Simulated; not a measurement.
C$_{3}$H$_{6}$Cl, charge -1, singlet, at the geometry of the source list (a gas-phase anion, which may not be bound at this level). Base run: the program with PBE/6-31G*.

Input for the program:
Input:
```yaml
crystal:
  periodic: [false, false, false]
  atoms:
    - {symbol: C, position_ang: [0.04979000, -0.68414400, 0.00000000]}
    - {symbol: C, position_ang: [1.52274800, -0.28696800, 0.00000000]}
    - {symbol: C, position_ang: [-0.84283900, 0.54112100, 0.00000000]}
    - {symbol: H, position_ang: [-0.17910800, -1.29391700, 0.87920100]}
    - {symbol: H, position_ang: [-0.17910800, -1.29391700, -0.87920100]}
    - {symbol: Cl, position_ang: [-2.57564900, 0.09794300, 0.00000000]}
    - {symbol: H, position_ang: [1.77204300, 0.30590400, -0.88473000]}
    - {symbol: H, position_ang: [1.77204300, 0.30590400, 0.88473000]}
    - {symbol: H, position_ang: [-0.66995800, 1.15403600, 0.88646000]}
    - {symbol: H, position_ang: [-0.66995800, 1.15403600, -0.88646000]}
basis:
  gaussian:
    orbitals: 6-31G*
hamiltonian:
  xc: pbe
total_charge: -1
```

Variants of this job, named by their change:

```csv
change,ΔE vs base (eV)
base,0.00
occupation = up:A':16 A'':5 down:A':16 A'':5,0.00
occupation = up:A':17 A'':4 down:A':17 A'':4,16.66
occupation = up:A':15 A'':6 down:A':15 A'':6,13.56
symmetry_tolerance_ang = 0.01,0.00
```

A gas-phase anion may not be bound at this level; its values then depend on the basis.
